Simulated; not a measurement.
Zinc-blende MgTe (metastable phase), treated with r²SCANh (plane waves, PAW).

Numerical settings: plane-wave cutoff 520 eV, 8×8×8 k mesh, Fermi–Dirac smearing 0.01 eV, scalar-relativistic PAW data made under PBE.

On both sides of the equilibrium volume: at 32.793 Å³/atom the pressure is 1.01 GPa and the direct gap at Γ 3.723 eV; at 34.475 Å³/atom they are -0.90 GPa and 3.475 eV. The fitted bulk modulus is 38.1 GPa.

Q: Work out the volume deformation potential of this gap and its pressure coefficient, in two ways.

A: a_V = dE_g/d ln V = (3.475 − 3.723)/ln(34.475/32.793) = -4.96 eV. Since dP = −B d ln V, dE_g/dP = −a_V/B = 130 meV/GPa. Straight from the pressures: (3.723 − 3.475)/(1.01 − (-0.90)) = 130 meV/GPa. At this level and over this range the gap at Γ widens under pressure.

Spin–orbit coupling is not included; with these elements it can move the gap by several tenths of an eV or more.

The program is a code for electronic structure.
